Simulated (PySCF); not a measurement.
**Which orbitals make which state**

Compound: C4H4O2.
Geometry (GFN2-xTB, Å), atoms numbered from 1 in this order:
```xyz
10
C4H4O2 angstrom
C      2.8819    0.2884   -0.0649
C      1.6920    0.3547    0.0710
C      0.2681    0.5300    0.2361
O     -0.2783    1.5994    0.3056
O     -0.3570   -0.6513    0.2993
C     -1.7660   -0.5880    0.4566
H      3.9227    0.2081   -0.1840
H     -2.2161   -0.0466   -0.3785
H     -2.1164   -1.6163    0.4794
H     -2.0220   -0.0736    1.3856
```

Computed with PySCF, TDDFT PBE0/def2-SVPD, vertical, gas phase, core orbitals frozen in the response.

Orbital energies (eV): HOMO-3 -9.29, HOMO-2 -9.21, HOMO-1 -8.89, HOMO -8.41, LUMO -1.45, LUMO+1 0.44, LUMO+2 0.70.

Question: Among the lowest singlets, which states do these configurations lead, and at what energies: HOMO-2→LUMO, HOMO-1→LUMO+1, HOMO→LUMO, HOMO-1→LUMO, HOMO-3→LUMO?

Answer: 

```
state  leading configuration  weight  Δε (eV)  E (eV)  E − Δε (eV)       f  other configurations
   S1              HOMO→LUMO    0.98     6.96    4.94        -2.02  0.0000                     –
   S2            HOMO-3→LUMO    0.97     7.84    5.82        -2.02  0.0002                     –
   S3            HOMO-1→LUMO    0.75     7.45    6.17        -1.27   0.087           H→L+1 (18%)
   S4            HOMO-2→LUMO    0.92     7.77    6.89        -0.87   0.092                     –
   S5          HOMO-1→LUMO+1    0.92     9.33    7.14        -2.19  0.0003                     –
```

E − Δε runs from -2.19 to -0.87 eV. By orbital difference alone the order would be S1, S3, S4, S2, S5. Δε is the difference of the two orbital energies.

H and L stand for HOMO and LUMO. The other states: S6 7.68 eV, f 0.0003, H-4→L (96%); S7 7.94 eV, f 0.067, H→L+2 (55%), H→L+1 (31%), H-3→L+1 (8%); S8 8.13 eV, f 0.050, H→L+2 (33%), H-3→L+1 (25%), H→L+1 (24%).

Question: Pair triplets and singlets of the same leading configuration (75% or more in both) and give the splittings.

Answer: 

```json
{"configuration": "HOMO→LUMO", "triplet": "T1", "E(T) (eV)": "4.47", "singlet": "S1", "E(S) (eV)": "4.94", "E(S) − E(T) (eV)": "+0.47"}
{"configuration": "HOMO-2→LUMO", "triplet": "T3", "E(T) (eV)": "5.35", "singlet": "S4", "E(S) (eV)": "6.89", "E(S) − E(T) (eV)": "+1.54"}
```

The 3 triplets are Tamm–Dancoff values, the singlets full response.

Summed over the main configurations (up to three a state, each over 8%) of all 8 singlets, the electron leaves HOMO with weight 2.59, HOMO-1 with weight 1.66, HOMO-3 with weight 1.31 and HOMO-4 with weight 0.96.

One conformer stands for the species.

The TDDFT PBE0/def2-SVPD run behind this (10 atoms in its input) took 18 s (wall time) on one thread (processor not recorded).
